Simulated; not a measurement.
Input file:

```yaml
crystal:
  periodic: [false, false, false]
  atoms:
    - {symbol: C, position_ang: [0.000000, -0.238604, 2.206612]}
    - {symbol: Ge, position_ang: [0.000000, 0.087182, 0.390206]}
    - {symbol: Si, position_ang: [0.000000, -0.172309, -1.887072]}
    - {symbol: H, position_ang: [0.000000, 1.361480, -1.833622]}
basis:
  gaussian: {orbitals: cc-pVDZ}
magnetization: {spin_polarized: true, initial_magnetization: 3}
correlation: {method: bccd_t, electrons: outside_noble_gas}
accuracy: high
```

```sh
$ dft run in.yaml --threads 1 --pin off --events-out ev --progress --plain --max-ram 2393MiB
```

Output:

```
1324 factors; integrals over basis functions are off by at most 4.7e-9 eV
mean field evaluation 1: about -65372.5408 eV, gradient 9.5e0 eV
mean field evaluation 2: about -65372.5549 eV, gradient 9.5e0 eV
mean field evaluation 4: about -65374.3345 eV, gradient 3.9e0 eV
mean field evaluation 8: about -65375.2737 eV, gradient 3.3e-1 eV
mean field evaluation 16: about -65375.2926 eV, gradient 2.3e-8 eV
mean field evaluation 32: about -65375.2926 eV, gradient 6.6e-7 eV
mean field evaluation 64: about -65375.2901 eV, gradient 9.8e-2 eV
mean field evaluation 96: about -65374.9439 eV, gradient 1.6e-8 eV
mean field evaluation 128: about -65374.9680 eV, gradient 4.0e-1 eV
mean field evaluation 160: about -65373.9945 eV, gradient 2.6e0 eV
...
mean field -65375.29257120 eV, -2402.4976890266 hartree, gradient 2.0e-8 eV, S^2 4.495958; 19 other end points of the search recorded, 0 dependent functions left out
determinant -65375.29257120 eV, -2402.4976890266 hartree, with singles and doubles -65382.50193100 eV, -2402.7626281126 hartree
determinant -65374.94392001 eV, -2402.4848763319 hartree, with singles and doubles -65382.13006459 eV, -2402.7489622744 hartree
determinant -65374.75909293 eV, -2402.4780840620 hartree, with singles and doubles -65382.34753645 eV, -2402.7569542176 hartree
determinant -65374.19678636 eV, -2402.4574196768 hartree, with singles and doubles -65380.96349208 eV, -2402.7060915251 hartree
determinant -65373.33630751 eV, -2402.4257976620 hartree, with singles and doubles -65380.61239860 eV, -2402.6931890779 hartree
determinant -65375.29257120 eV, -2402.4976890266 hartree, with singles and doubles -65382.52623235 eV, -2402.7635211710 hartree
determinant -65374.94392001 eV, -2402.4848763319 hartree, with singles and doubles -65382.26384366 eV, -2402.7538785644 hartree
determinant -65374.75909293 eV, -2402.4780840620 hartree, with singles and doubles -65382.35862428 eV, -2402.7573616880 hartree
20 core orbitals not correlated: weight in the atoms' cores, before any rotation towards them, 0.998 or more for the frozen orbitals, at most 0.001 for the correlated occupied ones
reference -65375.29257120 eV, -2402.4976890266 hartree; 8, 5 occupied and 36, 39 virtual orbitals, 1324 factors
second order -5.64275928 eV of doubles, -0.00000000 eV of singles
...
cycle  29  -7.17306284 eV  change    3.3e-8 eV  update   7.8e-8
cycle  30  -7.17306282 eV  change    1.4e-8 eV  update   5.2e-8
cycle  31  -7.17306282 eV  change    5.5e-9 eV  update   3.4e-8
cycle  32  -7.17306282 eV  change    1.4e-9 eV  update   2.1e-8
cycle  33  -7.17306281 eV  change    4.4e-9 eV  update   1.5e-8
cycle  34  -7.17306282 eV  change   -3.4e-9 eV  update   7.6e-9
cycle  35  -7.17306281 eV  change   6.5e-10 eV  update   4.2e-9
cycle  36  -7.17306282 eV  change  -8.6e-10 eV  update   2.1e-9
cycle  37  -7.17306282 eV  change   9.7e-11 eV  update   1.0e-9
cycle  38  -7.17306282 eV  change   1.4e-10 eV  update  5.3e-10
perturbative correction -0.49864244 eV, -0.0183247716 hartree
Total energy: -65382.96427645 eV, -2402.7796189946 hartree
```

The singles that turn the determinant into the Brueckner one have T1 = 0.085.

Ran on 1 thread of Arm Neoverse N1, shared host: 2.6 min wall, 0.3 GiB peak host memory.
